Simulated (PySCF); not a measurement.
Compound: C4H6F2.
Atom-mapped SMILES: `[CH3:1]/[CH:2]=[CH:3]\[CH:4]([F:5])[F:6]` (hydrogens: H7, H8, H9 on C1; H10 on C2; H11 on C3; H12 on C4)

Method: PySCF 2.14.0, PBE0-D3(BJ)/def2-SVP geometry optimisation, gas phase; density fitting, grid level 1; the optimiser is geomeTRIC in internal coordinates, started from a GFN2-xTB structure with every atom displaced at random (about 0.01 Å).

Geometry at step 0:
```
atom  x, y, z in Å
C1      1.5798   -0.3790   -0.1123
C2      0.6019    0.7322   -0.4669
C3     -0.7124    0.7545   -0.2205
C4     -1.4017   -0.3373    0.4874
F5     -1.4691   -1.4941   -0.2552
F6     -2.7329    0.0165    0.6829
H7      1.1042   -1.1329    0.4819
H8      1.9527   -0.8010   -1.0377
H9      2.4109    0.0616    0.4418
H10     1.0403    1.5745   -0.9789
H11    -1.3251    1.5769   -0.5157
H12    -1.0091   -0.6002    1.4840
```

Q: Give the atomic forces at this geometry.

A: 
```csv
atom,Fx (eV/Å),Fy (eV/Å),Fz (eV/Å)
C1,-0.915,1.718,-0.269
C2,0.226,-0.817,0.388
C3,1.188,-0.590,0.161
C4,-2.341,-0.827,-0.057
F5,0.494,0.529,0.334
F6,1.074,-0.007,0.010
H7,-0.254,-0.841,0.438
H8,0.329,-0.397,-0.401
H9,0.352,-0.031,0.111
H10,0.183,0.520,-0.342
H11,-0.552,0.740,-0.300
H12,0.215,0.003,-0.074
```

The largest, 2.48 eV/Å, acts on C4; the rms over all components is 0.695 eV/Å. The forces sum to zero within rounding, as they must for an isolated molecule in no field.

Q: Give the force on C4 in Eh/bohr and in nN.

A: 2.483 eV/Å ÷ 51.422 = 0.04829 Eh/bohr, and 2.483 eV/Å × 1.602 = 3.98 nN.

Q: How far is this geometry from the end of the optimisation?

A: 0.133 eV above it, and 0.132 Å rms away after alignment. The bonds farthest from their final lengths, with half the difference of the two atoms' forces along the bond (positive lengthens):

```csv
bond,now (Å),final (Å),force along bond (eV/Å)
C4–F6,1.391,1.352,-1.52
C1–C2,1.522,1.492,-1.37
C3–H11,1.067,1.094,+1.08
C1–H7,1.071,1.097,+0.95
C3–C4,1.472,1.498,+0.86
C1–H8,1.083,1.103,+0.68
```

The angle farthest from its final value is F5–C4–F6, 104.0° against 107.7°.

Of the 6 listed bonds off by 0.010 Å or more, this force points towards the final length in 6.

What follows is the cost of the whole optimisation. Hardware: one thread of an Arm Neoverse N1, no GPU, shared host with 64 logical CPUs at a one-minute load of 23. Cost: 80 s wall, 0.47 GiB resident at most.
